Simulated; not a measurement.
`C/C(F)=C(/C)F` + `OC(F)F` → `CC(O)(F)F` + `C/C(F)=C\F`  (formal exchange of groups at a C–C bond)

Gas-phase electronic energies from the program, PBE0-D4/def2-TZVP geometries. CBS: MP2 limit from def2 TZ/QZ plus the TZ coupled-cluster correction, frozen cores. Double bonds are as drawn, so ΔE can hold a change between cis and trans. DFT in def2-TZVPP. One conformer a species, not always the lowest.

| level | ΔE (kJ/mol) |
| --- | --- |
| r2SCAN | -3.9 |
| HF/def2-QZVPP | -5.7 |

(1) What does CCSD(T)/CBS give? (Best estimate.)

(2) What do rigid-rotor, harmonic-oscillator terms from PBE0-D4/def2-TZVP frequencies (298.15 K, 1 bar) make of the CCSD(T)/CBS value? (Best estimate.)

Largest T1 diagnostic among the species: 0.012.

## Answers

(1) Computed: -4.2 kJ/mol. The listed levels differ from it by 0.3, -1.5 kJ/mol.

(2) The calculation gave: ΔZPE = -1.7 kJ/mol, ΔH = -6.4 kJ/mol, ΔS = 1 J/(mol·K), ΔG = -6.8 kJ/mol.

Leaving LDA and LC-ωPBE aside and taking each functional with its dispersion term where it has one, the values, not all of them listed here, spread over 6.4 kJ/mol, from ωB97M-V to revPBE-D4.

CCSD(T)/CBS has its own doubt, a few kJ/mol and more with outer-core shells, so smaller differences from it don't rank the levels.

Wall times of runs on species here (6 to 12 atoms): revPBE-D4/def2-TZVPP single point (4 runs), 1.2 to 2.4 s each; CCSD(T)/def2-TZVPP single point (4 runs), 18 s to 5.6 min each. They ran on 2 to 4 threads of Arm Neoverse V1 (where recorded). Some hosts were shared, and the program was a development build.
